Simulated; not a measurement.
## Relaxing ZnCo2

Theory: DFT PBE, scalar-relativistic, plane waves, PAW. Cutoff 420 eV, Γ-centred k mesh, Gaussian smearing, collinear spin, first started from parallel moments.

The start puts ZnCo2 on the beta-cristobalite structure type (Fd-3m, No. 227), with Zn in place of Si, Co in place of O, at a guessed volume.

```yaml
crystal:
  lattice:
    - [0.00000, 3.45487, 3.45487]
    - [3.45487, 0.00000, 3.45487]
    - [3.45487, 3.45487, 0.00000]
  atoms:
    - { symbol: Zn, position: [0.50000, 0.50000, 0.50000] }
    - { symbol: Zn, position: [0.75000, 0.75000, 0.75000] }
    - { symbol: Co, position: [0.62500, 0.62500, 0.62500] }
    - { symbol: Co, position: [0.12500, 0.62500, 0.62500] }
    - { symbol: Co, position: [0.62500, 0.62500, 0.12500] }
    - { symbol: Co, position: [0.62500, 0.12500, 0.62500] }
```

Steps on the 4×4×4 mesh (6 atoms). 12 of 22 steps are shown, and the free energy counts from the last. Trial steps that were taken back and renewals of the plane-wave basis can be among the rows.

| step | ΔF (meV/atom) | V (Å³/atom) | P (GPa) |
| --- | --- | --- | --- |
| 1 | 12303.7 | 13.75 | 338.92 |
| 3 | 5993.0 | 18.17 | 147.51 |
| 5 | 3202.6 | 23.46 | 34.46 |
| 7 | 2993.6 | 25.54 | 0.18 |
| 9 | 1300.2 | 28.40 | 30.47 |
| 11 | 507.5 | 35.44 | 8.37 |
| 12 | 425.5 | 39.28 | -1.07 |
| 14 | 259.8 | 38.81 | 6.99 |
| 16 | 67.4 | 46.00 | 2.20 |
| 18 | 14.9 | 50.41 | 1.00 |
| 20 | 3.8 | 57.03 | -0.27 |
| 22 | 0.0 | 55.47 | 0.01 |

A final relaxation ran on a 6×6×6 mesh. The relaxed crystal, Fd-3m (No. 227):

```cif
data_structure
_symmetry_space_group_name_H-M 'Fd-3m:1'
_symmetry_Int_Tables_number 227
_cell_length_a 11.0009
_cell_length_b 11.0009
_cell_length_c 11.0009
_cell_angle_alpha 90.000
_cell_angle_beta 90.000
_cell_angle_gamma 90.000
_cell_volume 1331.33
loop_
_atom_site_label
_atom_site_type_symbol
_atom_site_symmetry_multiplicity
_atom_site_Wyckoff_symbol
_atom_site_fract_x
_atom_site_fract_y
_atom_site_fract_z
_atom_site_occupancy
Zn1 Zn 8 a 0.50000 0.00000 0.50000 1
Co1 Co 16 c 0.12500 0.12500 0.12500 1
```

| Item | Value |
| --- | --- |
| Volume per atom | 55.47 Å³ |
| Density | 1.83 g/cm³ |
| Energy over the elements | 2.49 eV/atom |
| Gap on the 6×6×6 mesh | 0 eV (a metal) |
| Net moment per atom | 1.53 μB |
| Largest site moment | 2.08 μB |

Formation energies are uncorrected and refer to the elements' standard structures at the same level.

The final run used a 6×6×6 mesh on its 6-atom cell and 0.10 eV smearing. For metals, differences of a few meV/atom aren't resolved.

Symmetry constrained the relaxation, so the result can be a saddle point.

Cost: 3 runs of about 12 core-minutes in all, on AMD EPYC 7R43 (Zen 3) (shared hosts).